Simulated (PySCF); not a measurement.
Isomers of C3H5F, one conformer each; single-point electronic energies without zero-point terms and without any empirical dispersion term.

All values: wB97X-D/pcSseg-2 (PySCF, non-relativistic), each on one gas-phase PBE0-D3(BJ)/def2-TZVP geometry that isn't relaxed in the solvent. The solvent is an IEF-PCM continuum (Bondi radii, 1.10 Å for H, scaled by 1.2). The model holds no explicit solvent molecules, cavitation or dispersion.

```csv
isomer,"relative energy, gas (kJ/mol)",dipole (D)
`C=CCF`,0.0,1.78
`FC1CC1`,18.5,1.78
```

**Question.** How do the relative energies look in chloroform (ε = 4.711)?

**Answer.** 
```tsv
isomer	relative energy, solvent (kJ/mol)	E(solvent) − E(gas) (kJ/mol)	dipole in solvent (D)
`C=CCF`	0.0	-9.8	2.14
`FC1CC1`	19.6	-8.7	2.08
```

The order is unchanged. Conformers: `[CH2:1]=[CH:2][CH2:3][F:4]` with C1–C2–C3–F4 0°. `C=CCF` gains most from the continuum. The gains span 1.1 kJ/mol, the gas-phase energies 18.5 kJ/mol.

Time and hardware: 4 timed runs behind this (wB97X-D/pcSseg-2 NMR shielding; inputs of 9 atoms) took 15 to 18 s of wall time each, on one thread of Arm Neoverse V1. The hosts were shared, so the times are rough.
